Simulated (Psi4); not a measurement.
# HNO3 (peroxynitrous acid): B3LYP/6-31G(d) (Cartesian functions), part 2 of 2

Psi4 1.11. The steps go on from the part before.

## 3. The distorted shape

The input, hno3.xyz:

```xyz
5
HNO3
O     -0.505486    -1.104481     1.058334
N     -1.513606    -0.897471     0.480064
O     -1.416926     0.019359    -0.509726
O      0.508600     0.826880    -0.747550
H      1.001920     0.348200    -0.043280
```

The input, run.py:

```python
import numpy as np
from ase.calculators.psi4 import Psi4
from ase.io import read

atoms = read('hno3.xyz')
calc = Psi4(atoms=atoms, method='b3lyp', basis='6-31G*', memory='1600MB', num_threads=1, charge=0, multiplicity=1, label='psi4-calc')
calc.psi4.set_options({'puream': False, 'e_convergence': 1e-09, 'd_convergence': 1e-08, 'scf_type': 'pk', 'dft_radial_points': 99, 'dft_spherical_points': 590})
atoms.calc = calc

print(f'energy: {atoms.get_potential_energy():.6f} eV')
```

Run with:

```sh
python run.py
```

psi4-calc.dat:

```text
=> Loading Basis Set <=

    Name: 6-31G*
    Role: ORBITAL
    Keyword: BASIS

         ---------------------------------------------------------
                                   SCF
                              RKS Reference
                        1 Threads,   1525 MiB Core
         ---------------------------------------------------------

  ==> Geometry <==

    Molecular point group: c1
    Full point group: C1

    Geometry (in Angstrom), charge = 0, multiplicity = 1:

       Center              X                  Y                   Z               Mass
    ------------   -----------------  -----------------  -----------------  -----------------
         O            0.173913035176    -0.844987070841     1.002827101642    15.994914619570
         N           -0.834206964824    -0.637977070841     0.424557101642    14.003074004430
         O           -0.737526964824     0.278852929159    -0.565232898358    15.994914619570
         O            1.187999035176     1.086373929159    -0.803056898358    15.994914619570
         H            1.681319035176     0.607693929159    -0.098786898358     1.007825032230

  Running in c1 symmetry.

  Rotational constants: A =      0.54238  B =      0.19849  C =      0.14531 [cm^-1]
  Rotational constants: A =  16260.02641  B =   5950.61408  C =   4356.34182 [MHz]
  Nuclear repulsion =  110.174092803880072

  Charge       = 0
  Multiplicity = 1
  Electrons    = 32
  Nalpha       = 16
  Nbeta        = 16

  ==> Algorithm <==

  SCF Algorithm Type is PK.
  DIIS enabled.
  MOM disabled.
  Fractional occupation disabled.
  Guess Type is SAD.
  Energy threshold   = 1.00e-09
  Density threshold  = 1.00e-08
  Integral threshold = 1.00e-12

  ==> Primary Basis <==

  Basis Set: 6-31G*
    Blend: 6-31G*
    Number of shells: 26
    Number of basis functions: 62
    Number of Cartesian functions: 62
    Spherical Harmonics?: false
    Max angular momentum: 2

  ==> DFT Potential <==

   => LibXC <=

    Version 7.1.2

   => Composite Functional: B3LYP <=

    B3LYP Hyb-GGA Exchange-Correlation Functional

    Deriv               =              1
    GGA                 =           TRUE
    Meta                =          FALSE

    Exchange Hybrid     =           TRUE
    MP2 Hybrid          =          FALSE

   => Exchange Functionals <=

    0.0800   Slater exchange
    0.7200         Becke 88

   => Exact (HF) Exchange <=

    0.2000               HF

   => Correlation Functionals <=

    0.1900   Vosko, Wilk & Nusair (VWN5_RPA)
    0.8100   Lee, Yang & Parr

   => LibXC Density Thresholds  <==

    XC_HYB_GGA_XC_B3LYP:  1.00E-15

   => Molecular Quadrature <=

    Radial Scheme          =       TREUTLER
    Pruning Scheme         =           NONE
    Nuclear Scheme         =       TREUTLER

    Blocking Scheme        =         OCTREE
    BS radius alpha        =              1
    Pruning alpha          =              1
    Radial Points          =             99
    Spherical Points       =            590
    Total Points           =         277406
    Total Blocks           =           2069
    Max Points             =            256
    Max Functions          =             61
    Weights Tolerance      =       1.00E-15

  ==> Integral Setup <==

  Using in-core PK algorithm.
   Calculation information:
      Number of atoms:                   5
      Number of AO shells:              26
      Number of primitives:             64
      Number of atomic orbitals:        62
      Number of basis functions:        62

      Integral cutoff                 1.00e-12
      Number of threads:                 1

  Performing in-core PK
  Using 3816162 doubles for integral storage.
  We computed 58293 shell quartets total.
  Whereas there are 61776 unique shell quartets.

  ==> DiskJK: Disk-Based J/K Matrices <==

    J tasked:                  Yes
    K tasked:                  Yes
    wK tasked:                  No
    Memory [MiB]:              698
    Schwarz Cutoff:          1E-12

  Cached 100.0% of DFT collocation blocks in 0.436 [GiB].

  Minimum eigenvalue in the overlap matrix is 4.8196957947E-03.
  Reciprocal condition number of the overlap matrix is 8.5584169263E-04.
    Using symmetric orthogonalization.

  ==> Pre-Iterations <==

  SCF Guess: Superposition of Atomic Densities via on-the-fly atomic UHF (no occupation information).

   -------------------------
    Irrep   Nso     Nmo
   -------------------------
     A         62      62
   -------------------------
    Total      62      62
   -------------------------

  ==> Iterations <==

                        Total Energy        Delta E     RMS |[F,P]|

   @RKS iter SAD:  -279.98455518439198   -2.79985e+02   0.00000e+00
   @RKS iter   1:  -280.37231655947500   -3.87761e-01   1.46827e-02 DIIS/ADIIS
   @RKS iter   2:  -274.92524716537076    5.44707e+00   4.35595e-02 DIIS/ADIIS
   @RKS iter   3:  -280.65605902284994   -5.73081e+00   8.91405e-03 DIIS/ADIIS
   @RKS iter   4:  -280.57931099437229    7.67480e-02   9.97541e-03 DIIS/ADIIS
   @RKS iter   5:  -280.74766801800786   -1.68357e-01   3.01410e-03 DIIS/ADIIS
   @RKS iter   6:  -280.75314419143677   -5.47617e-03   2.71665e-03 DIIS/ADIIS
   @RKS iter   7:  -280.76520883105326   -1.20646e-02   9.08646e-04 DIIS/ADIIS
   @RKS iter   8:  -280.76667147728381   -1.46265e-03   1.27023e-04 DIIS/ADIIS
   @RKS iter   9:  -280.76669948538478   -2.80081e-05   1.62313e-05 DIIS
   @RKS iter  10:  -280.76670029687716   -8.11492e-07   8.20177e-06 DIIS
   @RKS iter  11:  -280.76670045342445   -1.56547e-07   3.23103e-06 DIIS
   @RKS iter  12:  -280.76670047660031   -2.31759e-08   2.48015e-07 DIIS
   @RKS iter  13:  -280.76670047675964   -1.59332e-10   4.64247e-08 DIIS
   @RKS iter  14:  -280.76670047676504   -5.40012e-12   1.18754e-08 DIIS
   @RKS iter  15:  -280.76670047676510   -5.68434e-14   2.54924e-09 DIIS
  Energy and wave function converged.

  ==> Post-Iterations <==

   Electrons on quadrature grid:
      Ntotal   =   31.9999999196 ; deviation = -8.038e-08

    Orbital Energies [Eh]
    ---------------------

    Doubly Occupied:

       1A    -19.287138     2A    -19.273099     3A    -19.230476
       4A    -14.575925     5A     -1.270356     6A     -1.066503
       7A     -0.984481     8A     -0.685622     9A     -0.565987
      10A     -0.546345    11A     -0.541303    12A     -0.460443
      13A     -0.374285    14A     -0.369926    15A     -0.324187
      16A     -0.323046

    Virtual:

      17A     -0.207178    18A     -0.111844    19A      0.083940
      20A      0.145400    21A      0.306954    22A      0.581539
      23A      0.601160    24A      0.615446    25A      0.618205
      26A      0.759807    27A      0.776159    28A      0.781402
      29A      0.809547    30A      0.866651    31A      0.885278
      32A      0.924565    33A      0.966047    34A      1.021632
      35A      1.094328    36A      1.133621    37A      1.300266
      38A      1.330015    39A      1.349987    40A      1.431129
      41A      1.465538    42A      1.664885    43A      1.712384
      44A      1.740247    45A      1.749755    46A      1.766265
      47A      1.772926    48A      1.855158    49A      2.013637
      50A      2.094882    51A      2.233531    52A      2.352134
      53A      2.375825    54A      2.453294    55A      2.549945
      56A      2.629230    57A      2.779403    58A      2.860041
      59A      3.305807    60A      3.485689    61A      3.593882
      62A      3.756642

    Final Occupation by Irrep:
              A
    DOCC [    16 ]
    NA   [    16 ]
    NB   [    16 ]

  @RKS Final Energy:  -280.76670047676510

   => Energetics <=

    Nuclear Repulsion Energy =            110.1740928038800718
    One-Electron Energy =                -603.1335680531308299
    Two-Electron Energy =                 238.6236063388493562
    DFT Exchange-Correlation Energy =     -26.4308315663636932
    Empirical Dispersion Energy =           0.0000000000000000
    VV10 Nonlocal Energy =                  0.0000000000000000
    Total Energy =                       -280.7667004767650951

Computation Completed

Properties will be evaluated at   0.000000,   0.000000,   0.000000 [a0]

Properties computed using the SCF density matrix

 Multipole Moments:

 ------------------------------------------------------------------------------------
     Multipole            Electronic (a.u.)      Nuclear  (a.u.)        Total (a.u.)
 ------------------------------------------------------------------------------------

 L = 1.  Multiply by 2.5417464519 to convert [e a0] to [Debye]
 Dipole X            :         -1.3610482            1.5816084            0.2205602
 Dipole Y            :         -0.9593019            0.5740473           -0.3852547
 Dipole Z            :          0.6016015           -0.0955989            0.5060026
 Magnitude           :                                                    0.6731320

 ------------------------------------------------------------------------------------

	total time  =          7 seconds =       0.12 minutes
```

Standard output:

```text
energy: -7640.051069 eV
```

Run time: 8.7 s. Hardware: 1 thread of Intel Xeon Platinum 8488C (Sapphire Rapids), shared host; peak memory 0.71 GiB.

## 4. Results

This closing draws on all 2 parts.

At B3LYP/6-31G* (Cartesian functions):

| quantity | value |
| --- | --- |
| first shape: total energy | -280.82990 Eh |
| first shape: dipole moment | 0.93 D |
| first shape: HOMO energy | -8.46 eV |
| first shape: LUMO energy | -2.60 eV |
| first shape: HOMO–LUMO gap | 5.86 eV |
| distorted shape: total energy | -280.76670 Eh |
| distorted shape: dipole moment | 1.71 D |
| distorted shape: HOMO energy | -8.79 eV |
| distorted shape: LUMO energy | -5.64 eV |
| distorted shape: HOMO–LUMO gap | 3.15 eV |
| energy change with the O3–O4 bond stretched from 1.401 to 2.101 Å | 1.720 eV |

What this shows: One bond (distorted shape) is far stretched, which a spin-restricted single reference describes badly; a broken-symmetry solution may lie lower. With the O3–O4 bond stretched from 1.401 to 2.101 Å the energy rises by 1.72 eV (40 kcal/mol). The first shape isn't relaxed at this level, so the change isn't measured from a minimum. A restricted reference can't describe the breaking bond well at this length.
